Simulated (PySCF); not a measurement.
## Solvent effects on NMR parameters

Bonds: C1-C2, C2-C3, C3-N4, C2-O5, O5-C6. C1 carries H7, H8; C3 carries H9; N4 carries H10; C6 carries H11, H12, H13.

GIAO PBE0/pcSseg-1 in PySCF on one PBE0-D3(BJ)/def2-SVP conformer, non-relativistic, equivalent nuclei averaged. Solvents enter as an IEF-PCM continuum (tetrahydrofuran with ε = 7.4, acetonitrile with ε = 35.7) around the gas-phase geometry. Shifts are referred to TMS computed in the same medium.

In tetrahydrofuran, δ in ppm: C3 173.1, C2 162.0, C1 98.9, C6 55.6, H10 10.28, H9 7.67, H7 4.76, H8 4.72, H11/H12/H13 3.70. Dipole moment 4.56 D.

Q: How does each δ change in the more polar medium?

A: 
```csv
atoms,environment,"Δδ, acetonitrile"
C3,"carbon bonded to C, N, H",+0.9
C2,"carbon bonded to 2 C, O",+0.1
C1,"carbon bonded to C, 2 H",+1.2
C6,"carbon bonded to O, 3 H",+0.3
H10,hydrogen on a nitrogen bonded to C,-0.10
H9,"hydrogen on a carbon bonded to C, N",+0.03
H7,hydrogen on a carbon bonded to C,+0.10
H8,hydrogen on a carbon bonded to C,+0.08
H11/H12/H13,hydrogen on a carbon bonded to O,+0.03
```

Changes are relative to tetrahydrofuran. The dipole moment becomes 4.74 D in acetonitrile.

Q: Which nuclei move most (in ppm), and what does the model miss?

A: C1 (carbon bonded to C, 2 H, +1.2 ppm) in acetonitrile. A continuum only polarises the solute; specific hydrogen bonds, the anisotropy of aromatic solvents and changes of geometry or conformer are outside it.

Timing: of two timed runs behind this (PBE0/pcSseg-1 NMR shielding; inputs of 13 atoms), the shorter took 9.7 s of wall time and the longer 12 s, on one thread of AMD EPYC 7B13. The hosts were shared, so the times are rough.
